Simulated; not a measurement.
AlH, closed-shell singlet (the spin of the measured ground state), most abundant isotopes (1.0078 and 26.9815 u). Constants from fifth-degree fits in 1/R to seven points on the lowest solution found; no spin–orbit coupling, no relativity up to Kr; ω_e x_e and α_e move by some per cent with the fit.

Frozen-core correlation. CBS(a, b) extrapolates the correlation energy as X⁻³ and adds the Hartree–Fock energy of set b.

Programs: an electronic-structure code (Gaussian basis) for Hartree–Fock, density functionals and correlated methods. Each number belongs to the level named beside it.

At CCSD(T)/CBS(aug-cc-pV(Q+d)Z, aug-cc-pV(5+d)Z): B₀ = 6.2793 cm⁻¹, fundamental 1630 cm⁻¹.

Q: Taking the state as ¹Σ, work out the ideal-gas entropy and heat capacity at 298.15 K and 1 bar (rigid rotor, harmonic oscillator at the fundamental, no nuclear spin).

A: 
Translation: S = R(1.5 ln M + 2.5 ln T − 1.1517) with M = 27.989 u gives 150.41 J/(mol K). Rotation: q = kT/(σhcB₀) = 33.0 with σ = 1 and hc/k = 1.43878 cm K, S = R(ln q + 1) = 37.39. Vibration: u = hcν/kT = 7.867, S = R(u/(eᵘ − 1) − ln(1 − e⁻ᵘ)) = 0.03. Sum S° = 187.8 J/(mol K). C_p = 7R/2 + R u² eᵘ/(eᵘ − 1)² = 29.30 J/(mol K).

Doubts at one or more of the structures used: a restricted determinant that unrestricted orbitals would lower (CCSD(T)/CBS(aug-cc-pV(Q+d)Z, aug-cc-pV(5+d)Z)).

The program is an electronic-structure code.
